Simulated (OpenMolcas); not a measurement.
# A workflow on triplet BH3, part 2 of 2

OpenMolcas 26.06.

### Step 5. A single-point energy at SC-NEVPT2(2,2)/3-21G (run 4)

Contents of step4.inp:

```
>>> EXPORT MOLCAS_PRINT=2

&gateway
 baslib = $CurrDir
 coord
 4
 bohr
 B      0.02626719    -0.02853486    -0.00963760
 H      1.85608900     0.72130846     1.07487622
 H     -0.52194236    -2.21438107     0.08125822
 H     -1.25553404     1.40765699    -1.18466931
 basis = 3-21G
 group = NoSym

&seward

&rasscf
 fileorb = $CurrDir/step2.RasOrb
 spin = 3
 nactel = 2 0 0
 inactive = 3
 ras2 = 2
 orblisting = Nothing

&caspt2
 sc-nevpt2
 frozen = 1
```

The basis set 3-21G is read from a file made from the Basis Set Exchange's data (not shown).

Launch:

```
$ export MOLCAS_MEM=1860
$ pymolcas step4.inp > step4.log
```

Standard output:

```text
--- Start Module: gateway ---

                                              &GATEWAY

                       available to each process: 1.9 GB of memory, 1 thread

 Basis Set     1 Label: B.3-21G
 Basis set is read from library:.
 basistype.tbl is not found

 Basis Set     2 Label: H.3-21G
 Basis set is read from library:.
 basistype.tbl is not found

++    Symmetry information:
      ---------------------

                    Character Table for C1

                             E
                    a        1  x, y, xy, Rz, z, xz, Ry, yz, Rx, I
--

++    Basis set information:
      ----------------------

      Basis set label: B.3-21G.........

      Electronic valence basis set:
      ------------------
      Associated Effective Charge   5.000000 au
      Associated Actual Charge      5.000000 au
      Nuclear Model: Point charge

      Shell  nPrim  nBasis  Cartesian Spherical Contaminant
         s       6       3        X
         p       3       2        X

      Basis set label: H.3-21G.........

      Electronic valence basis set:
      ------------------
      Associated Effective Charge   1.000000 au
      Associated Actual Charge      1.000000 au
      Nuclear Model: Point charge

      Shell  nPrim  nBasis  Cartesian Spherical Contaminant
         s       3       2        X
--

++    Molecular structure info:
      -------------------------

                    ************************************************
                    **** Cartesian Coordinates / bohr, angstrom ****
                    ************************************************

     Center  Label                x              y              z                     x              y              z
        1      B1               0.026267      -0.028535      -0.009638              0.013900      -0.015100      -0.005100
        2      H2               1.856089       0.721308       1.074876              0.982200       0.381700       0.568800
        3      H3              -0.521942      -2.214381       0.081258             -0.276200      -1.171800       0.043000
        4      H4              -1.255534       1.407657      -1.184669             -0.664400       0.744900      -0.626900

                    ***************************************
                    *    InterNuclear Distances / bohr    *
                    ***************************************

               1 B1            2 H2            3 H3            4 H4
    1 B1       0.000000
    2 H2       2.255368        0.000000
    3 H3       2.255376        3.906480        0.000000
    4 H4       2.255296        3.906254        3.906391        0.000000

                    *******************************************
                    *    InterNuclear Distances / angstrom    *
                    *******************************************

               1 B1            2 H2            3 H3            4 H4
    1 B1       0.000000
    2 H2       1.193489        0.000000
    3 H3       1.193493        2.067220        0.000000
    4 H4       1.193451        2.067100        2.067173        0.000000

                    **************************************
                    *    Valence Bond Angles / degree    *
                    **************************************
                          Atom centers                 Phi
                      2 H2       1 B1       3 H3       120.00
                      2 H2       1 B1       4 H4       120.00
                      3 H3       1 B1       4 H4       120.00
--

            Nuclear Potential Energy              7.41883824 au

--- Stop Module: gateway /rc=_RC_ALL_IS_WELL_ ---

--- Start Module: seward ---

                                              &SEWARD

                       available to each process: 1.9 GB of memory, 1 thread

               SEWARD will generate:
                  Multipole Moment integrals up to order  2
                  Kinetic Energy integrals
                  Nuclear Attraction integrals (point charge)
                  One-Electron Hamiltonian integrals
                  Velocity integrals
                  Orbital angular momentum around (  0.0263  -0.0285  -0.0096 )
                  Velocity quadrupole around (  0.0263  -0.0285  -0.0096 )
                  Two-Electron Repulsion integrals

                   Integrals are discarded if absolute value <: 1.00E-14
                   Integral cutoff threshold is set to       <: 1.00E-16

            Nuclear Potential Energy              7.41883824 au

      Basis set specifications :
      Symmetry species         a
      Basis functions           15

--- Stop Module: seward /rc=_RC_ALL_IS_WELL_ ---

--- Start Module: rasscf ---

                                              &RASSCF

                       available to each process: 1.9 GB of memory, 1 thread

      Header of the ONEINT file:
      --------------------------

      OrdInt status: non-squared

      Cartesian coordinates in angstrom:
      -----------------------------------------------------
      No.  Label        X            Y            Z
      -----------------------------------------------------
       1   B1         0.01390000  -0.01510000  -0.00510000
       2   H2         0.98220000   0.38170000   0.56880000
       3   H3        -0.27620000  -1.17180000   0.04300000
       4   H4        -0.66440000   0.74490000  -0.62690000
      -----------------------------------------------------
      Nuclear repulsion energy =    7.41883824

++    Wave function specifications:
      -----------------------------

      Number of closed shell electrons           6
      Number of electrons in active shells       2
      Max number of holes in RAS1 space          0
      Max nr of electrons in RAS3 space          0
      Number of inactive orbitals                3
      Number of active orbitals                  2
      Number of secondary orbitals              10
      Spin quantum number                      1.0
      State symmetry                             1
--

++    Orbital specifications:
      -----------------------

      Symmetry species                           1
                                                 a
      Frozen orbitals                            0
      Inactive orbitals                          3
      Active orbitals                            2
      RAS1 orbitals                              0
      RAS2 orbitals                              2
      RAS3 orbitals                              0
      Secondary orbitals                        10
      Deleted orbitals                           0
      Number of basis functions                 15
--

++    CI expansion specifications:
      ----------------------------

      Number of CSFs                             1
      Number of determinants                     1
      Number of root(s) required                 1
      Root chosen for geometry opt.              1
      CI root used                               1

      highest root included in the CI            1
      max. size of the explicit Hamiltonian      1
--

++    Optimization specifications:
      ----------------------------

      RASSCF algorithm: Conventional
      Maximum number of macro iterations       200
      Maximum number of SX iterations          100
      Threshold for RASSCF energy            1.000E-08
      Threshold for max MO rotation          1.000E-01
      Threshold for max BLB element          1.000E-04
      Level shift parameter                  5.000E-01
      Make Quasi-Newton update
--

      The MO-coefficients are taken from the file:
      step2.RasOrb
      Title: RASSCF average (pseudo-natural) orbitals

      Total molecular charge    0.00

      ************************************************************************************************************************
      *                                            Wave function control section                                             *
      ************************************************************************************************************************

                                         RASSCF iterations: Energy and convergence statistics
                                         ----------------------------------------------------

          iter iter root      energy       change     param      element    value   shift minimum  type update hh:mm:ss
 Nr of preliminary CI iterations:   1
        1   1    3    1   -26.03445949    0.00E+00   2.72E-06    2   9 1  4.52E-06   0.38   0.00    SX    NO    0:00:00
        2   1    2    1   -26.03445949   -4.32E-11  -1.47E-06    2   9 1  2.03E-06   0.38   0.00    SX    NO    0:00:00
        3   1    2    1   -26.03445949   -9.34E-12  -8.20E-07    2   9 1  9.22E-07   0.38   0.00    SX    NO    0:00:00
        4   1    2    1   -26.03445949   -2.65E-12  -4.95E-07    5  11 1 -5.19E-07   0.38   0.00    SX    NO    0:00:00
      Convergence after  4 iterations
        5   1    2    1   -26.03445949   -1.01E-12  -4.95E-07    5  11 1 -2.96E-07   0.38   0.00    SX    NO    0:00:00

      ************************************************************************************************************************
                                                      Wave function printout:
                       occupation of active orbitals, and spin coupling of open shells (u,d: Spin up or down)
      ************************************************************************************************************************

      Note: transformation to natural orbitals
      has been made, which may change the order of the CSFs.

      printout of CI-coefficients larger than  0.05 for root  1
      energy=     -26.034459
      conf/sym  11     Coeff  Weight
             1  uu   1.00000 1.00000

      Natural orbitals and occupation numbers for root  1
      sym 1:   1.000000   1.000000

      ************************************************************************************************************************
      *                                                    Final results                                                     *
      ************************************************************************************************************************

++    Final optimization conditions:
      ------------------------------

      Average CI energy                             -26.03445949
      RASSCF energy for state  1                    -26.03445949
      Super-CI energy                                -0.00000000
      RASSCF energy change                           -0.00000000
      Max change in MO coefficients               4.180E-07
      Max non-diagonal density matrix element    -4.952E-07
      Maximum BLB matrix element                 -2.956E-07
      (orbital pair   5,  11 in symmetry   1)
      Norm of electronic gradient            5.422E-07
--

      Final state energy(ies):
      ------------------------

::    RASSCF root number  1 Total energy:    -26.03445949
      Von Neumann Entropy (Root   1) =  1.00000

      Mulliken population analysis for root number:  1
      -----------------------------------------------

++    Molecular charges:
      ------------------

      Mulliken charges per centre
      ---------------------------

                B1      H2      H3      H4
      Total    5.3898  0.9385  0.7332  0.9385

      N-E     -0.3898  0.0615  0.2668  0.0615

      Total electronic charge=    8.000000

      Total            charge=   -0.000000
--

      Expectation values of various properties for root number:  1
      -----------------------------------------------------------

++    Molecular properties:
      ---------------------

      Charge (e):
                      =   -0.0000
      Dipole Moment (debye):
      Origin of the operator (angstrom)=    0.0139   -0.0151   -0.0051
                   X= -4.0042E-01               Y= -1.5961E+00               Z=  6.6517E-02           Total=  1.6469E+00
      Quadrupole Moment (debye*angstrom):
      Origin of the operator (angstrom)=    0.0139   -0.0151   -0.0051
                  XX= -9.8861E+00              XY=  9.6528E-01              XZ=  6.0751E-01              YY= -6.3937E+00
                  YZ= -3.3761E-01              ZZ= -1.0597E+01
      In traceless form (debye*angstrom)
                  XX= -1.3907E+00              XY=  1.4479E+00              XZ=  9.1127E-01              YY=  3.8478E+00
                  YZ= -5.0642E-01              ZZ= -2.4571E+00
--

      Mulliken spin population analysis for root number:  1
      ---------------------------------------------------

++    Molecular charges:
      ------------------

      Mulliken spin population per centre
      ---------------------------

                B1      H2      H3      H4
      Total    1.2820  0.0574  0.6032  0.0574

      Total electronic spin=    2.000000
--

      Average orbitals are written to the RASORB file
      Natural orbitals for root   1 are written to the RASORB.1 file
      Spin density orbitals for root   1 are written to the SPDORB.1 file

--- Stop Module: rasscf /rc=_RC_ALL_IS_WELL_ ---

--- Start Module: caspt2 ---

                                              &CASPT2

                       available to each process: 1.9 GB of memory, 1 thread

 ###############################################################################
 ###    WARNING: User changed nr of frozen orbitals.                         ###
 ###############################################################################

++    Wave function specifications:
      -----------------------------

      Number of closed shell electrons           4
      Number of electrons in active shells       2
      Max number of holes in RAS1 space          0
      Max number of electrons in RAS3 space      0
      Number of inactive orbitals                2
      Number of active orbitals                  2
      Number of secondary orbitals              10
      Spin quantum number                      1.0
      State symmetry                             1
      Number of CSFs                             1
      Number of CASSCF root(s) available         1
      NEVPT2 state passed to geometry opt.       1
      A file JOBMIX will be created
      This is a high spin open shell RHF reference function
--

++    Orbital specifications:
      -----------------------

      Symmetry species                           1
                                                 a
      Frozen orbitals                            1
      Inactive orbitals                          2
      Active orbitals                            2
      Secondary orbitals                        10
      Deleted orbitals                           0
      Number of basis functions                 15
--

++    NEVPT2 specifications:
      ----------------------

      Type of calculation                        SS-NEVPT2
      Internal contraction for energies          partially and strongly contracted
                                                 (PC-NEVPT2 and SC-NEVPT2)
      Denominator threshold for SC-NEVPT2        1.00E-09
      Fock operator                              state-specific
      0th-order Hamiltonian                      DYALL
      IPEA shift                                 0.00
      Real shift                                 0.00
      Imaginary shift                            0.00
      The input orbitals will be transformed to quasi-canonical
--

--------------------------------------------------------------------------------
 Estimated memory requirements:
  POLY3 :                   250042
  RHS:                      250835
  SIGMA :                   250880
  PRPCTL:                        0
 Available workspace:    232491907

++ NEVPT2 computation for group   1

********************************************************************************
 Multi-State initialization phase begins for group   1
--------------------------------------------------------------------------------
********************************************************************************
 Compute H0 matrices for state    1
--------------------------------------------------------------------------------
--------------------------------------------------------------------------------
 H0 matrices have been computed.

********************************************************************************
  NEVPT2 EQUATION SOLUTION
--------------------------------------------------------------------------------
 ###############################################################################
 ###    Location: AixRd                                                      ###
 ###    File: LUCIEX                                                         ###
 ###    Premature abort while reading buffer from disk                       ###
 ###    End of file reached                                                  ###
 ###############################################################################

--- Stop Module: caspt2 /rc=-6 ---

.########################.
.# Non-zero return code #.
.########################.

    Timing: Wall=1.34 User=1.04 System=0.30
```

It took 1.6 s on 1 thread of Arm Neoverse V2, shared host; peak memory 0.37 GiB.

The run ended with an error.

### Step 6. A single-point energy at MRCI(2,2)/3-21G (run 5)

Contents of step5.input:

```
* BH3 MRCI
>>> EXPORT MOLCAS_PRINT=2

&GATEWAY
  BASLIB = $CurrDir
  COORD
  4
  bohr
  B      0.02626719    -0.02853486    -0.00963760
  H      1.85608900     0.72130846     1.07487622
  H     -0.52194236    -2.21438107     0.08125822
  H     -1.25553404     1.40765699    -1.18466931
  BASIS = 3-21G
  GROUP = NoSym

&SEWARD

&RASSCF
  FILEORB = $CurrDir/step2.RasOrb
  SPIN = 3
  NACTEL = 2 0 0
  INACTIVE = 3
  RAS2 = 2
  ORBLISTING = Nothing

&MOTRA
  LUMORB
  FROZEN = 1

&GUGA
  ELECTRONS = 6
  SPIN = 3
  INACTIVE = 2
  ACTIVE = 2
  CIALL = 1

&MRCI
  SDCI
```

The basis set 3-21G is read from a file made from the Basis Set Exchange's data (not shown).

Launch:

```
$ export MOLCAS_MEM=1860
$ pymolcas step5.input > step5.log
```

Standard output, cut to the lines that bear on the results:

```text
--- Start Module: gateway ---
[...]
--- Stop Module: gateway /rc=_RC_ALL_IS_WELL_ ---
[...]
      Basis functions           15
[...]
      Number of active orbitals                  2
[...]
      Spin quantum number                      1.0
[...]
      Active orbitals                            2
[...]
      Number of CSFs                             1
[...]
      Number of root(s) required                 1
[...]
      Convergence after  4 iterations
[...]
      printout of CI-coefficients larger than  0.05 for root  1
      energy=     -26.034459
      conf/sym  11     Coeff  Weight
             1  uu   1.00000 1.00000
      Natural orbitals and occupation numbers for root  1
      sym 1:   1.000000   1.000000
      ************************************************************************************************************************
      *                                                    Final results                                                     *
[...]
::    RASSCF root number  1 Total energy:    -26.03445949
[...]
      Dipole Moment (debye):
      Origin of the operator (angstrom)=    0.0139   -0.0151   -0.0051
                   X= -4.0042E-01               Y= -1.5961E+00               Z=  6.6517E-02           Total=  1.6469E+00
      Quadrupole Moment (debye*angstrom):
[...]
      *** WARNING: Default frozen orbitals is overwritten by user input.
      *** Default values:   1
[...]
--- Start Module: guga ---
[...]
--- Stop Module: guga /rc=_RC_ALL_IS_WELL_ ---
--- Start Module: mrci ---
[...]
       (But an ACPF correction will be computed)
       USE THE DEFAULT ACPF G-VALUE GFAC=  0.33333333333333331
[...]
                      CI ENERGY:   -26.10525393
[...]
                ACPF CORRECTION:    -0.00280640
[...]
      Total electronic charge=    8.000000
      Total            charge=    0.000000
[...]
     ACPF CORRECTION:     -0.00280640
[...]
  CI State   1     Total energy:    -26.10525393     QDav:     -0.00429472     QACPF:     -0.00280640
[...]
--- Stop Module: mrci /rc=_RC_ALL_IS_WELL_ ---
[...]
```

Run time: 1.6 s. Hardware: 1 thread of Arm Neoverse V2, shared host; peak memory 0.37 GiB.

### Step 7. Results

This closing draws on all 2 parts.

| quantity | value |
| --- | --- |
| run 1, UHF/3-21G: total energy | -26.03718 Eh |
| run 1, UHF/3-21G: dipole moment | 1.57 D |
| run 1, UHF/3-21G: HOMO energy (highest over α and β) | -7.95 eV |
| run 1, UHF/3-21G: LUMO energy (lowest over α and β) | -2.98 eV |
| run 1, UHF/3-21G: ⟨S²⟩ | 2.008 |
| run 2, CASSCF(2,2)/3-21G: total energy | -26.03446 Eh |
| run 2, CASSCF(2,2)/3-21G: dipole moment (CASSCF density) | 1.65 D |
| run 3, CASPT2(2,2)/3-21G: total energy | -26.08666 Eh |
| run 3, CASPT2(2,2)/3-21G: dipole moment (CASSCF density) | 1.65 D |
| run 5, MRCI(2,2)/3-21G: total energy | -26.10525 Eh |
| run 5, MRCI(2,2)/3-21G: dipole moment (CASSCF density) | 1.65 D |
| run 4, SC-NEVPT2(2,2)/3-21G | no result (crashed) |

Mulliken charges (run 2, CASSCF(2,2)/3-21G) run from -0.39 on B1 to +0.27 on H3; they depend strongly on the basis. Mulliken charges (run 5, MRCI(2,2)/3-21G) of the CASSCF density run from -0.39 on B1 to +0.27 on H3. 1 of the 5 runs did not end normally.
